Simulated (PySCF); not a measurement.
Compound: C4H7O (doublet state).
Structure used (GFN2-xTB), in Å, numbered top down from 1:
```xyz
12
C4H7O angstrom
O      2.0184   -0.3278    0.8909
C      1.3255   -0.1917   -0.3293
C     -0.0096    0.4212   -0.1944
C     -1.3091    0.0717   -0.7768
C     -1.1207    0.1571    0.7276
H      1.9567    0.5029    1.3749
H      1.2486   -1.2126   -0.7371
H      1.9282    0.3938   -1.0476
H     -1.4364   -0.8979   -1.2465
H     -1.8989    0.8480   -1.2449
H     -1.1080   -0.7519    1.3197
H     -1.5933    0.9864    1.2375
```

The hyperfine couplings belong to this conformer and change with its torsions.

The species is `[C]1(CO)CC1` [radical].

Theory: UKS B3LYP, pcH-1 on C H O, non-relativistic, mean-field spin-orbit, GIAO (PySCF). The structure is a single GFN2-xTB conformer in the gas phase; no vibrational or solvent corrections. Couplings are sensitive to structure, and on GFN2-xTB geometries they can be far from those on DFT ones. The SCF solution wasn't tested for stability.

Task: Match the computed a_iso(13C) values +274.3, -14.1, -5.4 MHz (means over equivalent nuclei) with the sites C2; C3; C4/C5.

Result: 
```
 site  a_iso (MHz)  ρ(0) (bohr⁻³)                 position  distance from C3 (Å)  spin population  largest |T| (MHz)
   C2         -5.4        -0.0048           1 bond from C3                  1.48            -0.05                6.6
   C3       +274.3        +0.2440  largest spin population                  0.00            +0.91              144.8
C4/C5        -14.1        -0.0125           1 bond from C3                  1.47            -0.03                5.2
```

Task: Match the computed a_iso(1H) values +90.3, +61.5, +2.0 MHz (means over equivalent nuclei) with the sites H6; H7/H8; H9/H10/H11/H12.

Result: 
```csv
site,a_iso (MHz),ρ(0) (bohr⁻³),position,distance from C3 (Å),bound to,spin population there,largest |T| (MHz)
H6,+2.0,+0.0004,"γ, 3 bonds from C3",2.52,O1,0.00,7.8
H7/H8,+90.3,+0.0202,"β, 2 bonds from C3",2.12,C2,-0.05,9.2
H9/H10/H11/H12,+61.5,+0.0138,"β, 2 bonds from C3",2.21,C4/C5,-0.03,8.6
```

ρ(0) is the spin density at the nucleus and T the dipolar tensor; entries for several nuclei are means. The largest Mulliken spin population is on C3 (+0.91). The angles at C3 add up to 326.0°, so it is pyramidal.

The spin density at the nucleus, in bohr⁻³, is negative for C4/C5 (-0.0125) and C2 (-0.0048), for instance. A restricted open-shell determinant has no negative spin density anywhere; here it arises because α and β orbitals differ (spin polarisation).

Class means assume fast exchange of nuclei equivalent by connectivity; if that motion is slow, each nucleus keeps its own coupling. The 1H value of +90.3 MHz is a mean of couplings from 71.1 to 109.6 MHz in this one geometry, not an average over conformers. The 1H value of +61.5 MHz is a mean of couplings from 43.0 to 76.6 MHz in this one geometry, not an average over conformers.

On x86-64 server, one thread, no GPU, shared host, this took 19 s of wall time.
